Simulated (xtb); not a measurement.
xtb input:

```bash
xtb mol.xyz --gfnff --opt tight --chrg 0 --uhf 0
```
mol.xyz:
```
10

C     -0.00022290     0.00111095     2.05650231
C     -0.00006510     0.00032447     0.60063127
C      0.00006510    -0.00032447    -0.60063127
C      0.00022290    -0.00111095    -2.05650231
H     -0.00898307     1.02015988     2.44984108
H     -0.87824496    -0.51564395     2.45057652
H      0.88643126    -0.50054473     2.45075963
H     -0.00845189     1.01751241    -2.45094375
H      0.88696243    -0.50319220    -2.45002519
H     -0.87771378    -0.51829141    -2.45020830
```

### Question
Which total energy does the run end on?

### Answer
-1.75985 Eh (GFN-FF).
